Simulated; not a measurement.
Relaxed structures of C2H3OS (charge -1), singlet (PBE0-D4/def2-TZVPD; forces vanish, vibrations not checked; lower isomers may exist, and structures with a doubtful reference or unclear bonds are left out; Å). Program: an electronic-structure code. Basis: def2-TZVPPD. Cores are frozen in the correlated methods.

(1) Rank them by CCSD(T) energy, lowest first, and give each one's height above the lowest. Links in brackets join atoms within 1.22 times the sum of their covalent radii (1.1 for two metals). (To be estimated.)
A.
C₂H₃OS ([CH3][C][O][S]), total charge -1
```
7
angstrom
C -0.1297 0.6506 0.0138
C 0.4747 -0.7419 0.0321
O 1.7121 -0.6072 0.2943
S 2.8148 -1.9748 0.4162
H -0.9455 0.6765 0.7459
H 0.5841 1.4636 0.2191
H -0.5998 0.8047 -0.9647
```
B.
C₂H₃OS ([CH2][C]([OH])[S]), total charge -1
```
7
angstrom
C -0.0659 0.6268 0.2933
C 0.3657 -0.6451 0.1723
O 1.7262 -0.8585 0.3132
S -0.5483 -2.0790 -0.1399
H -1.1163 0.8567 0.1935
H 0.6387 1.4280 0.4919
H 1.8009 -1.8144 0.1910
```
C.
C₂H₃OS ([CH3][C]([O])[S]), total charge -1
```
7
angstrom
C -0.1486 0.6708 0.0045
C 0.3336 -0.7814 0.0364
O 1.5016 -0.9871 0.3554
S -0.8510 -1.9630 -0.3839
H -0.9645 0.8041 0.7191
H 0.6768 1.3455 0.2518
H -0.5478 0.9111 -0.9834
```
D.
C₂H₃OS ([CH2][C]([O])[SH]), total charge -1
```
7
angstrom
C 0.0560 0.6075 -0.2360
C 0.2197 -0.7128 0.0717
O 1.0476 -1.3448 0.7280
S -1.1676 -1.7790 -0.7561
H -0.8757 -2.8650 -0.0270
H 0.7851 1.3266 0.1223
H -0.7925 0.9492 -0.8125
```

T1 diagnostic: at most 0.022. The restricted Hartree–Fock reference is unstable towards an unrestricted one at one or more of these structures.

Answers

(1) Computed: C (0.00 kcal/mol), B (17.66 kcal/mol), D (25.68 kcal/mol), A (83.88 kcal/mol). Heights count from the lowest.

For scale, one of the runs: CCSD(T)/def2-TZVPPD, 216 basis functions, launched by `dft run in.yaml --threads 2 --pin off --events-out ev --progress --plain --max-ram 4352MiB`. Time: 93 s of wall clock on 2 CPU threads of an Intel Xeon Platinum 8259CL; the host was shared. Peak host memory: 3.2 GiB.
